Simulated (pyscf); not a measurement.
H₃C–S–CH₃ → CH₄ + H₂C=S, an elimination (singlet surface; C–S, C–H broken, C–H formed). Optimised with ωB97X-D3(BJ)/def2-SVP in PySCF. MP2 and CC: frozen core, UHF for open shells. ΔMP2 is the change of the MP2 total energy from the triple- to the quadruple-zeta basis. Energies in eV from the reactant's lowest minimum found.

Small-basis levels: PySCF, no dispersion term, spherical d functions. AM1 to PM7: differences of heats of formation from MOPAC. 

```json
[
 {"level": "HF/STO-3G", "barrier": "7.53", "reaction energy": "+2.33"},
 {"level": "BP86/6-31G*", "barrier": "3.43", "reaction energy": "+0.95"},
 {"level": "B3LYP/STO-3G", "barrier": "5.38", "reaction energy": "+1.86"},
 {"level": "B3LYP/3-21G", "barrier": "3.47", "reaction energy": "+0.88"},
 {"level": "B3LYP/LANL2DZ", "barrier": "3.49", "reaction energy": "+0.78"},
 {"level": "M06-2X/6-31G*", "barrier": "4.10", "reaction energy": "+1.13"},
 {"level": "PBE/def2-SVP", "barrier": "…", "reaction energy": "+1.05"},
 {"level": "PM6", "barrier": "…", "reaction energy": "+1.34"},
 {"level": "PM7", "barrier": "4.75", "reaction energy": "+1.18"},
 {"level": "CCSD(T)/def2-TZVPP + ΔMP2(QZVPP)", "barrier": "…", "reaction energy": "+0.96"}
]
```

Q: Complete the blanks.

A: 
- PBE/def2-SVP, barrier: 3.38
- PM6, barrier: 4.53
- CCSD(T)/def2-TZVPP + ΔMP2(QZVPP), barrier: 3.64

Against the last row the barrier runs from -0.26 (PBE/def2-SVP) to +3.89 eV (HF/STO-3G). CCSD(T)/def2-TZVPP + ΔMP2(QZVPP) has limits of its own. On the reactant side the descent stops short of the relaxed minimum (dimethyl sulfide has only one conformer), 0.09 eV over the lowest minimum found and 4.13 eV under the saddle at ωB97X-D3(BJ). At ωB97X-D3(BJ) the barrier from the zero used here is 4.22 eV. The same reactants have a lower exit, to CH₃• + H₃C–S• (no saddle counted: cutting one bond costs +3.41 eV at ωB97M-D3(BJ), against +4.02 eV here). One saddle was located; it need not be the lowest between these sides. A restricted solution here is unstable towards spin polarisation, so biradical character is likely and single-reference numbers are less safe. The CCSD(T) − MP2 part came from the unnamed code, without density fitting, on the same reference. The largest closed-shell T1 diagnostic is 0.030, which may signal static correlation.
